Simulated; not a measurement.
# Nudged elastic band run: BH8NSi

Input file:

```yaml
crystal:
  periodic: [false, false, false]
  atoms:
    - { symbol: B, position_ang: [0.43627, 1.393298, 0.071944] }
    - { symbol: "N", position_ang: [0.355298, -0.188479, 0.607627] }
    - { symbol: Si, position_ang: [-0.658859, -1.211202, -0.503206] }
    - { symbol: H, position_ang: [-0.723217, 1.78482, 0.054185] }
    - { symbol: H, position_ang: [1.134254, 1.983414, 0.883322] }
    - { symbol: H, position_ang: [0.938001, 1.327863, -1.042518] }
    - { symbol: H, position_ang: [1.312366, -0.545291, 0.683017] }
    - { symbol: H, position_ang: [-0.017509, -0.180103, 1.561531] }
    - { symbol: H, position_ang: [-2.021278, -0.633675, -0.50258] }
    - { symbol: H, position_ang: [-0.007375, -1.186565, -1.831619] }
    - { symbol: H, position_ang: [-0.682651, -2.600979, 0.038897] }
basis:
  gaussian: { orbitals: def2-SVP }
hamiltonian:
  xc: b3lyp
neb:
  order_check: false
  images: 7
  f_tol: 0.05
  max_iterations: 60
  final_atoms:
    - { symbol: B, position_ang: [0.18006711, 1.41005878, 0.33801248] }
    - { symbol: "N", position_ang: [0.61286588, -0.20529753, 0.33776104] }
    - { symbol: Si, position_ang: [-0.60081236, -1.21577919, -0.5642823] }
    - { symbol: H, position_ang: [-0.91882337, 1.44694741, 0.87464377] }
    - { symbol: H, position_ang: [1.04937139, 1.98379388, 0.97674174] }
    - { symbol: H, position_ang: [0.14967516, 1.73583009, -0.8407601] }
    - { symbol: H, position_ang: [1.54963648, -0.27950136, -0.06978752] }
    - { symbol: H, position_ang: [0.70791431, -0.50500529, 1.31255451] }
    - { symbol: H, position_ang: [-0.63883434, -0.71136925, -1.95483209] }
    - { symbol: H, position_ang: [-0.13425334, -2.63233137, -0.53673838] }
    - { symbol: H, position_ang: [-1.89150691, -1.08424517, 0.14728686] }
  initial_path:
    images:
      - { positions_ang: [[0.43627, 1.393298, 0.071944], [0.355298, -0.188479, 0.607627], [-0.658859, -1.211202, -0.503206], [-0.723217, 1.78482, 0.054185], [1.134254, 1.983414, 0.883322], [0.938001, 1.327863, -1.042518], [1.312366, -0.545291, 0.683017], [-0.017509, -0.180103, 1.561531], [-2.021278, -0.633675, -0.50258], [-0.007375, -1.186565, -1.831619], [-0.682651, -2.600979, 0.038897]] }
      - { positions_ang: [[0.39934529, 1.36368609, 0.11227743], [0.39698958, -0.18747479, 0.57200659], [-0.64379625, -1.20521746, -0.51550638], [-0.74844192, 1.7362558, 0.17280155], [1.09116585, 1.9777112, 0.88815325], [0.80712617, 1.40131517, -1.00638605], [1.3701321, -0.50338031, 0.56336975], [0.08819692, -0.23364445, 1.53598826], [-1.88440546, -0.54934774, -0.69464078], [0.04722797, -1.39535374, -1.72914633], [-0.85824025, -2.46144876, 0.12168272]] }
      - { positions_ang: [[0.36242058, 1.33407418, 0.15261087], [0.43868117, -0.18647059, 0.53638617], [-0.62873351, -1.19923293, -0.52780677], [-0.77366683, 1.6876916, 0.2914181], [1.04807771, 1.9720084, 0.8929845], [0.67625134, 1.47476733, -0.97025411], [1.4278982, -0.46146962, 0.44372249], [0.19390284, -0.28718591, 1.51044552], [-1.74753292, -0.46502048, -0.88670156], [0.10183094, -1.60414247, -1.62667366], [-1.0338295, -2.32191852, 0.20446845]] }
      - { positions_ang: [[0.32549586, 1.30446227, 0.1929443], [0.48037275, -0.18546638, 0.50076576], [-0.61367076, -1.19324839, -0.54010715], [-0.79889175, 1.6391274, 0.41003465], [1.00498956, 1.96630561, 0.89781575], [0.54537651, 1.5482195, -0.93412216], [1.48566429, -0.41955893, 0.32407524], [0.29960875, -0.34072736, 1.48490278], [-1.61066038, -0.38069322, -1.07876234], [0.15643392, -1.81293121, -1.52420099], [-1.20941875, -2.18238828, 0.28725417]] }
      - { positions_ang: [[0.28857115, 1.27485036, 0.23327774], [0.52206433, -0.18446218, 0.46514534], [-0.59860801, -1.18726386, -0.55240753], [-0.82411667, 1.59056321, 0.5286512], [0.96190141, 1.96060281, 0.902647], [0.41450168, 1.62167166, -0.89799022], [1.54343039, -0.37764824, 0.20442798], [0.40531467, -0.39426882, 1.45936004], [-1.47378784, -0.29636596, -1.27082312], [0.21103689, -2.02171995, -1.42172832], [-1.385008, -2.04285804, 0.3700399]] }
      - { positions_ang: [[0.26144514, 1.30865247, 0.25946142], [0.54476472, -0.18967101, 0.43329926], [-0.5991591, -1.19439269, -0.55537623], [-0.84779334, 1.55465926, 0.61514934], [0.9837689, 1.96640058, 0.92117068], [0.34829505, 1.65021127, -0.88368269], [1.54498191, -0.35311152, 0.13587411], [0.48096458, -0.42195293, 1.42265865], [-1.26504947, -0.40011679, -1.44182536], [0.12471433, -2.1743728, -1.20048083], [-1.51163273, -1.80320483, 0.31435164]] }
      - { positions_ang: [[0.23431913, 1.34245457, 0.28564511], [0.56746511, -0.19487985, 0.40145319], [-0.59971019, -1.20152152, -0.55834492], [-0.87147002, 1.51875531, 0.70164748], [1.0056364, 1.97219835, 0.93969437], [0.28208842, 1.67875087, -0.86937516], [1.54653343, -0.3285748, 0.06732023], [0.55661449, -0.44963705, 1.38595727], [-1.05631109, -0.50386761, -1.61282761], [0.03839178, -2.32702566, -0.97923335], [-1.63825746, -1.56355161, 0.25866338]] }
      - { positions_ang: [[0.20719312, 1.37625667, 0.3118288], [0.5901655, -0.20008869, 0.36960711], [-0.60026128, -1.20865035, -0.56131361], [-0.8951467, 1.48285136, 0.78814562], [1.02750389, 1.97799612, 0.95821805], [0.21588179, 1.70729048, -0.85506763], [1.54808496, -0.30403808, -0.00123364], [0.6322644, -0.47732117, 1.34925589], [-0.84757272, -0.60761843, -1.78382985], [-0.04793078, -2.47967851, -0.75798587], [-1.76488218, -1.32389839, 0.20297512]] }
      - { positions_ang: [[0.18006711, 1.41005878, 0.33801248], [0.61286588, -0.20529753, 0.33776104], [-0.60081236, -1.21577919, -0.5642823], [-0.91882337, 1.44694741, 0.87464377], [1.04937139, 1.98379388, 0.97674174], [0.14967516, 1.73583009, -0.8407601], [1.54963648, -0.27950136, -0.06978752], [0.70791431, -0.50500529, 1.31255451], [-0.63883434, -0.71136925, -1.95483209], [-0.13425334, -2.63233137, -0.53673838], [-1.89150691, -1.08424517, 0.14728686]] }
```

Run as:

```bash
$ dft run input.yaml --threads 1 --pin off --max-ram 2048MiB --backend cpu --events-out ev --progress --plain --runs-dir out
```

Output, in part (warnings, iteration lines, the closing report on the highest movable image, with atoms numbered from 0):

```
NEB end point (image 0): max|allowed force component| = 1.161e-2 eV/Å (the criterion of neb.relax_end_points is 1.000e-2)
NEB end point (image 8): max|allowed force component| = 9.218e-3 eV/Å (the criterion of neb.relax_end_points is 1.000e-2)
NEB iter   1: max|band force component| = 2.879e0 eV/Å  barrier→ = 0.6990 eV  barrier← = 0.6990 eV  Δτ_max = 0.0986 Å  (215 SCF iters)
NEB iter   2: max|band force component| = 1.622e0 eV/Å  barrier→ = 0.1617 eV  barrier← = 0.1617 eV  Δτ_max = 0.0648 Å  (183 SCF iters)
NEB iter   3: max|band force component| = 5.970e-1 eV/Å  barrier→ = 0.0705 eV  barrier← = 0.0706 eV  Δτ_max = 0.0468 Å  (182 SCF iters)
NEB iter   4: max|band force component| = 2.545e-1 eV/Å  barrier→ = 0.0594 eV  barrier← = 0.0595 eV  CI = image 4  Δτ_max = 0.0535 Å  (188 SCF iters)
NEB iter   5: max|band force component| = 7.691e-2 eV/Å  barrier→ = 0.0577 eV  barrier← = 0.0577 eV  CI = image 4  Δτ_max = 0.0870 Å  (187 SCF iters)
NEB iter   6: max|band force component| = 1.039e-1 eV/Å  barrier→ = 0.0572 eV  barrier← = 0.0572 eV  CI = image 4  Δτ_max = 0.0050 Å  (167 SCF iters)
NEB iter   7: max|band force component| = 4.207e-2 eV/Å  barrier→ = 0.0571 eV  barrier← = 0.0571 eV  CI = image 4  Δτ_max = 0.0000 Å  (318 SCF iters)
Total energy: -10171.17715423 eV, -373.7838661464 hartree
Atom 0 at     0.265688     1.431943     0.243154 Å, force     0.004070    -0.012759     0.001006 eV/Å
Atom 1 at     0.521452    -0.208538     0.452941 Å, force    -0.006765    -0.001908    -0.004741 eV/Å
Atom 2 at    -0.617291    -1.218843    -0.556628 Å, force     0.004542     0.005123     0.002127 eV/Å
Atom 3 at    -0.896916     1.615804     0.580902 Å, force     0.000258     0.001305    -0.000474 eV/Å
Atom 4 at     1.079969     1.990210     0.963193 Å, force    -0.001379     0.000161    -0.001205 eV/Å
Atom 5 at     0.449156     1.628798    -0.951411 Å, force    -0.000665     0.004393    -0.001080 eV/Å
Atom 6 at     1.499852    -0.402179     0.224088 Å, force    -0.002242     0.003202     0.003057 eV/Å
Atom 7 at     0.421789    -0.413010     1.450550 Å, force     0.003277     0.001482     0.001290 eV/Å
Atom 8 at    -1.514841    -0.343103    -1.336111 Å, force     0.000361    -0.001245     0.000619 eV/Å
Atom 9 at     0.232802    -2.059985    -1.441400 Å, force    -0.000790     0.000202    -0.000395 eV/Å
Atom 10 at    -1.376358    -2.077995     0.391322 Å, force    -0.000668     0.000044    -0.000203 eV/Å
Dipole moment:     0.119652    -1.055234     0.095815 e Å
```

The run converged. A vibrational analysis at the climbing image gives one clearly imaginary mode, 143i cm⁻¹: a first-order saddle point.

Final band (atoms are numbered from 1 in the order of the input):

| image | path coordinate (Å) | energy (eV) | dihedral B1–N2–Si3–H9 (°) |
| --- | --- | --- | --- |
| 0 | 0.00 | 0.000 | -61 |
| 1 | 0.58 | -0.002 | -51 |
| 2 | 1.15 | 0.011 | -35 |
| 3 | 1.72 | 0.042 | -18 |
| 4 | 2.30 | 0.057 | 0 |
| 5 | 2.87 | 0.042 | 17 |
| 6 | 3.44 | 0.011 | 35 |
| 7 | 4.01 | -0.002 | 51 |
| 8 | 4.58 | 0.000 | 60 |

The run took 2.8 min on 1 thread of Arm Neoverse V1 (shared host), peak memory 0.16 GiB.
